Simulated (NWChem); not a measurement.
**HNO (nitroxyl): a first try and a second**

Wanted: a single-point energy of HNO (nitroxyl), TPSSh/x2c-TZVPall-2c (DKH2, esp resp).

The results are computed with NWChem 7.3.0.

6 further runs of the same task are left out: 3 that didn't finish, 3 set aside as unsound or not needed.

## (1) The system as given

The species is HNO (3 atoms), meant as a singlet with charge 0. As SMILES, `N=O`. Geometry: relaxed at GFN2-xTB.

Bond lengths: N1–O2 1.201 Å, N1–H3 1.062 Å. Angles: O2–N1–H3 112.4°.

## (2) The input as first written

calc.nw

```
start calc
title "HNO"
memory 2200 mb

geometry units angstrom noautosym nocenter noautoz
   N    -0.275940    0.297220   -0.114780
   O     0.768580    0.418030    0.466150
   H    -0.492640   -0.715240   -0.351380
end

basis spherical
   N library x2c-TZVPall-2c
   O library x2c-TZVPall-2c
   H library x2c-TZVPall-2c
end

relativistic
   douglas-kroll dkh
end

dft
   xc bp86
   grid xfine
   convergence energy 1e-07
   direct
   iterations 100
   noprint "final vectors analysis"
end

esp
   restrain
   range 0.4
   spacing 0.035
   recalculate
end

task dft
task esp
```

Command:

```
nwchem calc.nw > calc.out
```

Output:

```text
Northwest Computational Chemistry Package (NWChem) 7.3.0
             --------------------------------------------------------

           Job information
           ---------------

    nwchem branch   = 7.3.0
    use scalapack   = T
    input           = calc.nw
    prefix          = calc.
    data base       = ./calc.db
    status          = startup
    nproc           =        1

           Memory information
           ------------------

    heap     =     72089596 doubles =      550.0 Mbytes
    stack    =     72089601 doubles =      550.0 Mbytes
    global   =    144179200 doubles =     1100.0 Mbytes (distinct from heap & stack)
    total    =    288358397 doubles =     2200.0 Mbytes
    verify   = yes
    hardfail = no

           Directory information
           ---------------------

  0 permanent = .
  0 scratch   = .

                                NWChem Input Module
                                -------------------

                                        HNO
                                        ---

 Scaling coordinates for geometry "geometry" by  1.889725989
 (inverse scale =  0.529177249)

                             Geometry "geometry" -> ""
                             -------------------------

 Output coordinates in angstroms (scale by  1.889725989 to convert to a.u.)

[... 15 lines left out ...]
            Nuclear Dipole moment (a.u.)
[... 153 lines left out ...]
 [xm11-l    ],
 [cm11-l    ],
 [mn12-l    ],
 [mn12-sx   ],
 [m06-sx    ],
 [mn15-l    ],
 [mn15      ],
 [sogga     ],
 [xsogga    ],
 [csogga    ],
 [sogga11   ],
 [xsogga11  ],
 [csogga11  ],
 [sogga11-x ],
 [xsogga11-x],
 [csogga11-x],
 [n12       ],
 [xn12      ],
 [cn12      ],
 [n12-sx    ],
 [xbnl07    ],
 [becke97-d ],
 [xcamb88   ],
 [xcampbe96 ],
 [mp2       ],
 [b2plyp    ],
 [xcamlsd   ],
 [xwpbe     ],
 [ssb-d     ],
 [kt1       ],
 [kt2       ],
 [bhlyp     ],
 [b3p86     ],
 [b3pw91    ],
 [pbe96     ],
 [dldf      ],
 [srhfexch  ],
 [hse03     ],
 [s12g      ],
 [s12h      ],
 [cam-s12g  ],
 [cam-s12h  ],
 [becke86b  ],
 [xperdew86 ],
 [xmvs15    ],
 [cvpbe09   ],
 [mvs       ],
 [hle16     ],
 [scan      ],
 [scanl     ],
 [scan0     ],
 [lb94      ],
 [rscan     ],
 [xncap     ],
 [ncap      ],
 [r2scan    ],
 [r2scanl   ],
 [xscan     ],
 [cscan     ],
 [hcth147@tz],
 [wb97      ],
 [wb97x     ],
 [wb97x-d3  ],
 [xr2scan   ],
 [cr2scan   ],
 [r2scan0   ],
 [ncapr     ],
 ------------------------------------------------------------------------
 xc_input: invalid format                   0
 ------------------------------------------------------------------------
 ------------------------------------------------------------------------
  current input line :
    22:    xc bp86
 ------------------------------------------------------------------------
 ------------------------------------------------------------------------
 There is an error in the input file
 ------------------------------------------------------------------------

0:xc_input: invalid format:Received an Error in Communication
  Errorcode: -1
```

Run time: 0.6 s. Hardware: 1 thread of Intel Xeon Platinum 8259CL at 2.50GHz (Skylake/Cascade Lake), shared host; peak memory 0.073 GiB.

## (3) What went wrong

The job stopped with an error part of the way.

The log says `xc_input: invalid format                   0`. What is wrong: the input names a functional that the program doesn't know.

## (4) Second attempt

calc.nw

```
start calc
title "HNO"
memory stack 880 mb heap 220 mb global 1100 mb
charge 0

geometry units angstroms noautosym nocenter noautoz
 N     -0.275940     0.297220    -0.114780
 O      0.768580     0.418030     0.466150
 H     -0.492640    -0.715240    -0.351380
end

basis "ao basis" spherical
 N library x2c-TZVPall-2c
 O library x2c-TZVPall-2c
 H library x2c-TZVPall-2c
end

relativistic
 douglas-kroll dkh
end

dft
 xc xctpssh
 grid xfine
 convergence energy 1e-07
 direct
end

esp
 restrain
 range 0.4
 spacing 0.035
 recalculate
end

task dft energy
task esp
```

Command:

```
nwchem calc.nw > calc.out
```

Output:

```text
[...]
          Wavefunction type:  closed shell.
          No. of atoms     :     3
          No. of electrons :    16
[...]
          Charge           :     0
          Spin multiplicity:     1
[...]
          AO basis - number of functions:    68
[...]
              XC Information
              --------------
                  TPSS hybrid Method XC Functional
                     Hartree-Fock (Exact) Exchange  0.100
                  TPSS metaGGA Exchange Functional  0.900
             TPSS03 metaGGA Correlation Functional  1.000
[...]
 d= 0,ls=0.0,diis     1   -130.5525334726 -1.61D+02  1.12D-02  6.25D-01     4.3
[...]
 d= 0,ls=0.0,diis     8   -130.6106932961  1.93D-08  2.54D-06  2.65D-07    20.9
         Total DFT energy =     -130.610693296138
      One electron energy =     -238.188269008762
           Coulomb energy =       92.954643075597
    Exchange-Corr. energy =      -15.782196234206
 Nuclear repulsion energy =       30.405128871233
[...]
 Dipole moment                                  0.637574    0.637345    0.637345
 Quadrupole moment Qxx                         -0.366971   -0.367353   -0.367353
                   Qyy                          0.280621    0.280901    0.280901
                   Qzz                          0.086350    0.086451    0.086451
[...]
```

Wall time 25 s (1 thread of Intel Xeon Platinum 8259CL at 2.50GHz (Skylake/Cascade Lake), shared host); peak memory 0.12 GiB.

## (5) Results

At TPSSh/x2c-TZVPall-2c (DKH2, esp resp):

| quantity | value |
| --- | --- |
| total energy | -130.61069 Eh |
| dipole moment | 1.67 D |
| HOMO energy | -6.19 eV |
| LUMO energy | -3.51 eV |
| HOMO–LUMO gap | 2.67 eV |
